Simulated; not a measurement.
C2H3O, SMILES `C=C[O+]` (charge 1, multiplicity 3).

Cartesian coordinates (Å):
SMILES: C=C[O+]
```xyz
6

C     -0.7455    -0.0424    -0.0140
C      0.6693     0.0429     0.0322
O      1.4089    -0.1573    -0.9360
H     -1.3018     0.1526     0.8939
H     -1.2413    -0.2975    -0.9426
H      1.2102     0.3017     0.9665
```
Charge +1, spin multiplicity 3.

**Question.** Give the CASSCF energy and the corrected energy for frozen-core SC-NEVPT2@CASSCF(2e,2o)/cc-pVTZ // B3LYP-D3(BJ)/def2-TZVP run with an electronic-structure code.

**Answer.** 
- CASSCF energy: -152.0208 Ha (equal to the ROHF energy: a triplet in (2e,2o) is a single configuration, with both active orbitals singly occupied)
- corrected energy: -152.4929 Ha
